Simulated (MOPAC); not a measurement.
**CH7NSi (SMILES CN[SiH3]) at PM6-D3**

Aim: the adiabatic ionisation energy of CH7NSi at PM6-D3, from 2 runs. 

The calculation is run with MOPAC 23.2.5.

9 further runs of the same task are left out: 9 set aside as unsound or not needed.

## (1) The structure to begin with

The species is CH7NSi (10 atoms), meant as a singlet with charge 0. SMILES: `CN[SiH3]`. All atoms were displaced at random from a relaxed shape. The run starts from this shape.

Bond lengths: C1–N2 1.449 Å, N2–Si3 1.713 Å, C1–H4 1.092 Å, C1–H5 1.086 Å, C1–H6 1.097 Å, N2–H7 1.010 Å, Si3–H8 1.485 Å, Si3–H9 1.504 Å, Si3–H10 1.488 Å. Some angles: C1–N2–Si3 123.7°, C1–N2–H7 113.8°, Si3–N2–H7 117.0°, N2–C1–H4 110.3°, N2–C1–H5 107.8°, N2–C1–H6 113.5°, N2–Si3–H8 108.8°, N2–Si3–H9 115.2°, N2–Si3–H10 107.6°, H4–C1–H5 106.9°.

## (2) A structure relaxation at PM6-D3

job.mop reads:

```
GNORM=0.02 GRADIENTS CYCLES=300 DISP PRECISE EF PM6-D3 AUX(PRECISION=6) T=10M THREADS=1
CH7NSi
CN[SiH3]
C     -1.072579     0.566234    -0.688241
N      0.328772     0.244190    -0.509041
Si     0.930659    -0.685211     0.797781
H     -1.290381     0.733265    -1.745308
H     -1.654812    -0.296889    -0.378126
H     -1.405437     1.421770    -0.087198
H      0.957118     0.920790    -0.917509
H      0.216945    -1.986773     0.826544
H      0.750317    -0.069078     2.157535
H      2.387950    -0.888508     0.572877
```

On the command line:

```bash
$ mopac job.mop
```

job.out:

```text
MOPAC v23.2.5
PM6-D3 CALCULATION RESULTS
[...]
 *  GNORM      - EXIT WHEN GRADIENT NORM DROPS BELOW 0.020
[...]
           Empirical Formula: C H7 N Si  =    10 atoms
      MOLECULAR POINT GROUP   :   C1
[...]
 CYCLE:     1 TIME:   0.000 TIME LEFT: 10.00M  GRAD.:    60.842 HEAT: -8.918756
[...]
 CYCLE:    70 TIME:   0.000 TIME LEFT: 10.00M  GRAD.:     0.015 HEAT: -12.91048
[...]
     SCF FIELD WAS ACHIEVED
[...]
                              SUM =        -12.91048 KCAL/MOL = FINAL HEAT OF FORMATION
          TOTAL ENERGY            =       -470.62108 EV
          ELECTRONIC ENERGY       =      -1479.80595 EV
          CORE-CORE REPULSION     =       1009.18487 EV
          COSMO AREA              =        110.90 SQUARE ANGSTROMS
          COSMO VOLUME            =         98.15 CUBIC ANGSTROMS
          GRADIENT NORM           =          0.01480          =       0.00468 PER ATOM
          IONIZATION POTENTIAL    =          9.342279 EV
          HOMO LUMO ENERGIES (EV) =         -9.342  0.327
          NO. OF FILLED LEVELS    =         10
          MOLECULAR WEIGHT        =         61.1585         POINT GROUP:  Cs
[...]
                             CARTESIAN COORDINATES
   1    C       -1.093948304     0.595370413    -0.676147053
   2    N        0.341555425     0.330782774    -0.425932698
   3   Si        0.945827127    -0.741972237     0.789426231
   4    H       -1.377341473     0.310741676    -1.705421871
   5    H       -1.739566268     0.020808976     0.013942876
   6    H       -1.331692054     1.665085596    -0.535005458
   7    H        0.931410068     0.863347723    -1.063837265
   8    H        0.477062861    -2.120259095     0.592161510
   9    H        0.534353927    -0.334506221     2.139618591
  10    H        2.413517733    -0.694399076     0.679894379
           Empirical Formula: C H7 N Si  =    10 atoms
[...]
              NET ATOMIC CHARGES AND DIPOLE CONTRIBUTIONS
  ATOM NO.   TYPE          CHARGE      No. of ELECS.   s-Pop       p-Pop       d-Pop
    1          C          -0.278607        4.2786     1.08076     3.19784
    2          N          -0.556283        5.5563     1.49761     4.05868
    3         Si           0.207367        3.7926     1.16461     1.77034     0.85768
    4          H           0.137310        0.8627     0.86269
    5          H           0.151110        0.8489     0.84889
    6          H           0.137314        0.8627     0.86269
    7          H           0.249368        0.7506     0.75063
    8          H          -0.017255        1.0173     1.01726
    9          H          -0.017262        1.0173     1.01726
   10          H          -0.013063        1.0131     1.01306
 DIPOLE           X         Y         Z       TOTAL
 POINT-CHG.    -0.676     0.180    -0.182     0.722
 HYBRID        -0.399     0.839    -0.954     1.332
 SUM           -1.075     1.019    -1.135     1.866
[...]
 * JOB ENDED NORMALLY *
[...]
```

It took 0.24 s on 1 thread of Arm Neoverse V2, shared host.

Steps, from the record of the run:

```
step  energy from the first frame kept (eV)  largest force (eV/Å)
   0                                 0.0000                1.6087
   3                                -0.1286                0.6377
   6                                -0.1489                0.1559
   9                                -0.1579                0.0849
  12                                -0.1598                0.0399
  15                                -0.1614                0.0413
  18                                -0.1625                0.0480
  21                                -0.1634                0.0290
  24                                -0.1642                0.0293
  27                                -0.1653                0.0512
  30                                -0.1674                0.0700
  33                                -0.1694                0.0443
  36                                -0.1702                0.0197
  39                                -0.1707                0.0155
  42                                -0.1709                0.0146
  45                                -0.1710                0.0102
  48                                -0.1712                0.0155
  51                                -0.1715                0.0445
  54                                -0.1721                0.0379
  57                                -0.1725                0.0347
  60                                -0.1728                0.0648
  63                                -0.1731                0.0137
  66                                -0.1731                0.0023
  69                                -0.1731                0.0003
```

After the run. Bond lengths: C1–N2 1.481 Å, N2–Si3 1.730 Å, C1–H4 1.105 Å, C1–H5 1.106 Å, C1–H6 1.105 Å, N2–H7 1.019 Å, Si3–H8 1.469 Å, Si3–H9 1.469 Å, Si3–H10 1.473 Å. Some angles: C1–N2–Si3 124.6°, C1–N2–H7 111.2°, Si3–N2–H7 124.2°, N2–C1–H4 111.1°, N2–C1–H5 111.6°, N2–C1–H6 111.1°, N2–Si3–H8 112.1°, N2–Si3–H9 112.1°, N2–Si3–H10 106.0°, H4–C1–H5 107.3°.

## (3) The doublet cation: a structure relaxation at PM6-D3

ch7nsi.mop reads:

```
DOUBLET UHF CYCLES=300 CHARGE=1 GNORM=0.05 DISP PM6-D3 AUX(PRECISION=6) THREADS=1
CH7NSi optimise

C     -1.093948 1     0.595370 1    -0.676147 1
N      0.341555 1     0.330783 1    -0.425933 1
Si     0.945827 1    -0.741972 1     0.789426 1
H     -1.377341 1     0.310742 1    -1.705422 1
H     -1.739566 1     0.020809 1     0.013943 1
H     -1.331692 1     1.665086 1    -0.535005 1
H      0.931410 1     0.863348 1    -1.063837 1
H      0.477063 1    -2.120259 1     0.592162 1
H      0.534354 1    -0.334506 1     2.139619 1
H      2.413518 1    -0.694399 1     0.679894 1
```

On the command line:

```bash
$ mopac ch7nsi.mop
```

ch7nsi.out (excerpt; [...] marks lines left out):

```text
MOPAC v23.2.5
PM6-D3 CALCULATION RESULTS
[...]
 *  GNORM      - EXIT WHEN GRADIENT NORM DROPS BELOW 0.050
[...]
           Empirical Formula: C H7 N Si  =    10 atoms
      MOLECULAR POINT GROUP   :   Cs
[...]
 CYCLE:     1 TIME:   0.008 TIME LEFT:  2.00D  GRAD.:   181.929 HEAT:  187.9884
[...]
 CYCLE:    32 TIME:   0.000 TIME LEFT:  2.00D  GRAD.:     0.037 HEAT:  174.4020
[...]
     SCF FIELD WAS ACHIEVED
[...]
                              SUM =        174.40203 KCAL/MOL = FINAL HEAT OF FORMATION
          TOTAL ENERGY            =       -462.49745 EV
          ELECTRONIC ENERGY       =      -1462.67845 EV
          CORE-CORE REPULSION     =       1000.18100 EV
          COSMO AREA              =        113.47 SQUARE ANGSTROMS
          COSMO VOLUME            =        100.60 CUBIC ANGSTROMS
          GRADIENT NORM           =          0.03665          =       0.01159 PER ATOM
          IONIZATION POTENTIAL    =         16.042768 EV
          ALPHA SOMO LUMO (EV)    =        -16.043 -4.978
          BETA  SOMO LUMO (EV)    =        -16.174 -6.876
          NO. OF ALPHA ELECTRONS  =         10
          NO. OF BETA  ELECTRONS  =          9
          MOLECULAR WEIGHT        =         61.1585         POINT GROUP:  Cs
[...]
                             CARTESIAN COORDINATES
[...]
              NET ATOMIC CHARGES AND DIPOLE CONTRIBUTIONS
  ATOM NO.   TYPE          CHARGE      No. of ELECS.   s-Pop       p-Pop       d-Pop
    1          C          -0.443104        4.4431     1.09892     3.34418
    2          N          -0.093153        5.0932     1.53752     3.55563
    3         Si           0.611084        3.3889     1.19890     1.68168     0.50834
    4          H           0.241365        0.7586     0.75864
    5          H           0.222716        0.7773     0.77728
    6          H           0.240815        0.7592     0.75918
    7          H           0.263006        0.7370     0.73699
    8          H          -0.012644        1.0126     1.01264
    9          H          -0.012935        1.0129     1.01294
   10          H          -0.017150        1.0171     1.01715
 DIPOLE           X         Y         Z       TOTAL
 POINT-CHG.    -0.579     0.710    -0.813     1.225
 HYBRID        -0.018     0.533    -0.616     0.815
 SUM           -0.597     1.244    -1.429     1.986
[...]
                    (S**2)  =    0.761689
[...]
 * JOB ENDED NORMALLY *
[...]
```

Wall time 0.14 s (1 thread of Arm Neoverse V2, shared host).

The path in brief:

```
step  energy from the first frame kept (eV)  largest force (eV/Å)
   0                                 0.0000                5.7497
   2                                -0.3836                2.2844
   4                                -0.4742                1.8712
   6                                -0.5712                0.4660
   8                                -0.5810                0.1653
  10                                -0.5858                0.0657
  12                                -0.5874                0.0546
  14                                -0.5880                0.0422
  16                                -0.5884                0.0383
  18                                -0.5887                0.0239
  20                                -0.5891                0.0223
  22                                -0.5891                0.0079
  24                                -0.5891                0.0044
  26                                -0.5892                0.0033
  28                                -0.5892                0.0015
  30                                -0.5892                0.0013
  31                                -0.5892                0.0008
```

After the run. Bond lengths: C1–N2 1.434 Å, N2–Si3 1.916 Å, C1–H4 1.124 Å, C1–H5 1.115 Å, C1–H6 1.124 Å, N2–H7 1.031 Å, Si3–H8 1.474 Å, Si3–H9 1.474 Å, Si3–H10 1.471 Å. Some angles: C1–N2–Si3 123.7°, C1–N2–H7 113.4°, Si3–N2–H7 122.9°, N2–C1–H4 112.4°, N2–C1–H5 114.3°, N2–C1–H6 112.5°, N2–Si3–H8 100.6°, N2–Si3–H9 100.8°, N2–Si3–H10 102.3°, H4–C1–H5 106.7°.

## (4) Results

At PM6-D3:

```
                                                               quantity           value
                                 run 1, PM6-D3: total energy at the end    -17.29501 Eh
                                           run 1, PM6-D3: dipole moment          1.87 D
                                             run 1, PM6-D3: HOMO energy        -9.34 eV
                                             run 1, PM6-D3: LUMO energy         0.33 eV
                                           run 1, PM6-D3: HOMO–LUMO gap         9.67 eV
                                       run 1, PM6-D3: dispersion energy    -5.16 kJ/mol
                                       run 1, PM6-D3: heat of formation  -12.9 kcal/mol
                                doublet cation: total energy at the end    -16.99647 Eh
                             doublet cation: HOMO energy (over α and β)       -16.04 eV
                             doublet cation: LUMO energy (over α and β)        -6.88 eV
                                      doublet cation: dispersion energy    -5.25 kJ/mol
                                      doublet cation: heat of formation  174.4 kcal/mol
                                                   doublet cation: ⟨S²⟩           0.762
adiabatic ionisation energy (to the doublet cation, no zero-point term)        8.123 eV
```

**Reading.** The adiabatic ionisation energy (to the doublet cation, no zero-point term) is 8.12 eV (784 kJ/mol). The optimisation (run 1, PM6-D3) took 69 steps and changed the energy by -0.173 eV. The optimisation (doublet cation) took 31 steps and changed the energy by -0.589 eV.
